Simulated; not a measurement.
The input, for the program:

```yaml
crystal:
  periodic: [false, false, false]
  atoms:
    - {symbol: B, position_ang: [0.000000, 0.000000, 0.378633]}
    - {symbol: Al, position_ang: [0.000000, 0.000000, -1.942367]}
    - {symbol: H, position_ang: [0.000000, 0.000000, 1.563733]}
basis:
  gaussian: {orbitals: "6-31G*", point_charges: [{charge: -1.00, position_ang: [4.963, -0.995, 0.637]}]}
magnetization: {spin_polarized: false, initial_magnetization: 3}
correlation: {active_space: {window: {electrons: 9, orbitals: 6}}}
```

```sh
$ dft run in.yaml --threads 1 --pin off --events-out ev --progress --plain --max-ram 2393MiB
```

Log:

```
336 factors; integrals over basis functions are off by at most 9.7e-4 eV
mean field evaluation 1: about -7264.6447 eV, gradient 7.9e0 eV
mean field evaluation 2: about -7264.6593 eV, gradient 7.9e0 eV
mean field evaluation 4: about -7265.4382 eV, gradient 2.9e0 eV
mean field evaluation 8: about -7265.5190 eV, gradient 1.7e-1 eV
mean field evaluation 16: about -7265.5998 eV, gradient 1.5e0 eV
mean field evaluation 32: about -7265.6793 eV, gradient 1.4e-1 eV
mean field evaluation 64: about -7265.6759 eV, gradient 2.8e-1 eV
mean field evaluation 96: about -7265.6836 eV, gradient 4.3e-2 eV
mean field -7265.68416343 eV, -267.0089681485 hartree, gradient 4.2e-6 eV, S^2 3.750000; 5 other end points of the search recorded, 0 dependent functions left out
reference -7265.68416343 eV, -267.0089681485 hartree; 11, 8 occupied and 25, 28 virtual orbitals, 336 factors
state -7265.68500331 eV, -267.0089990135 hartree
Total energy: -7265.68500331 eV, -267.0089990135 hartree
```

Ran on 1 thread of Arm Neoverse V1, shared host: 3.7 s wall, 0.18 GiB peak host memory.
